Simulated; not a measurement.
Input (SVWN5/def2-TZVPD):

Input:
```yaml
crystal:
  periodic: [false, false, false]
  atoms:
    - {symbol: C, position_ang: [-0.00139165, -0.00334083, 0.58589379]}
    - {symbol: C, position_ang: [0.00267198, 1.27254219, -0.25206775]}
    - {symbol: C, position_ang: [-0.00144008, -1.26958484, -0.26657299]}
    - {symbol: H, position_ang: [-0.87744234, -0.00566370, 1.24134070]}
    - {symbol: H, position_ang: [0.87153550, -0.00851641, 1.24547871]}
    - {symbol: H, position_ang: [0.00264334, 2.16564392, 0.37573330]}
    - {symbol: H, position_ang: [-0.00436951, -2.16978780, 0.35099555]}
    - {symbol: H, position_ang: [0.88562788, 1.31645313, -0.89469099]}
    - {symbol: H, position_ang: [-0.87708528, 1.31932823, -0.89886150]}
    - {symbol: H, position_ang: [-0.88133215, -1.30614068, -0.91384229]}
    - {symbol: H, position_ang: [0.88138101, -1.30901578, -0.90967178]}
basis:
  gaussian:
    orbitals: def2-TZVPD
hamiltonian:
  xc: {name: SVWN5}
total_charge: 1
magnetization: {spin_polarized: true, initial_magnetization: 1}
```

End of the output:

```
integrals: 0.06 GiB planned
930 factors; their error is unknown
mean field: 0.86 GiB planned
mean field evaluation 1: about -3179.8597 eV, gradient 6.7e1 eV
mean field evaluation 2: about -3149.6940 eV, gradient 9.6e1 eV
mean field evaluation 4: about -3199.8779 eV, gradient 1.2e1 eV
mean field evaluation 8: about -3200.5784 eV, gradient 1.0e0 eV
mean field evaluation 16: about -3200.5416 eV, gradient 1.9e-3 eV
mean field evaluation 32: about -3198.5766 eV, gradient 9.1e0 eV
mean field evaluation 64: about -3200.5161 eV, gradient 6.3e-1 eV
mean field evaluation 96: about -3200.5416 eV, gradient 2.0e-6 eV
mean field -3200.54163103 eV, -117.6177355354 hartree, gradient 2.0e-6 eV, S^2 0.750859; 11 other end points of the search recorded, 0 dependent functions left out
reference -3200.54166682 eV, -117.6177368506 hartree; 13, 12 occupied and 170, 171 virtual orbitals, 930 factors
Total energy: -3200.54166682 eV, -117.6177368506 hartree
```

This state (charge 1, doublet) is run at the relaxed geometry of the species with charge 0 and multiplicity 1.
